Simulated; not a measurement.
The input, for the program:

```yaml
crystal:
  periodic: [false, false, false]
  atoms:
    - {symbol: Al, position_ang: [0.000000, 0.056189, 1.220938]}
    - {symbol: Mg, position_ang: [0.000000, -0.001415, -1.471349]}
    - {symbol: H, position_ang: [0.000000, -0.327222, 2.759073]}
    - {symbol: H, position_ang: [0.000000, -1.142799, 0.037065]}
basis:
  gaussian: {orbitals: 6-31G, fitting: {mean_field: def2-universal-jkfit}, point_charges: [{charge: -1.00, position_ang: [4.097, -0.826, -0.406]}]}
total_charge: 1
magnetization: {spin_polarized: false, initial_magnetization: 8}
correlation: {method: fic_mrcisd_q_relaxed, electrons: valence, active_space: {window: {electrons: 6, orbitals: 5}}}
accuracy: high
```

```sh
$ dft run in.yaml --threads 1 --pin off --events-out ev --progress --plain --max-ram 2393MiB
```

Q: One thing in this input was set wrong on purpose, beside settings that are merely unusual. What is the gravest fault, and what does the program do?

A: Far too many unpaired electrons. How the run ends: stopped by an error.
```
276 factors; integrals over basis functions are off by at most 9.5e-2 eV
mean field evaluation 1: about -11970.1461 eV, gradient 2.0e1 eV
mean field evaluation 2: about -11972.6823 eV, gradient 4.5e0 eV
mean field evaluation 4: about -11973.1338 eV, gradient 6.7e-1 eV
mean field evaluation 8: about -11973.1916 eV, gradient 1.6e-1 eV
mean field evaluation 16: about -11973.3192 eV, gradient 3.9e-1 eV
mean field evaluation 32: about -11973.3514 eV, gradient 1.9e-2 eV
mean field evaluation 64: about -11973.3083 eV, gradient 7.8e-1 eV
mean field evaluation 96: about -11972.9904 eV, gradient 3.6e-1 eV
mean field evaluation 128: about -11972.9954 eV, gradient 8.0e-2 eV
mean field -11973.35143275 eV, -440.0125493246 hartree, gradient 2.5e-8 eV, S^2 20.000000; 13 other end points of the search recorded, 0 dependent functions left out
reference -11973.35143275 eV, -440.0125493246 hartree; 17, 9 occupied and 13, 21 virtual orbitals, 276 factors
Error: 6 electrons in 5 orbitals form no window around the highest filled level of the reference
```

The run behind this (4 atoms in its input) lasted 0.84 s of wall time on one thread of AMD EPYC 9R45. The host was shared with other jobs. The program was a development build.
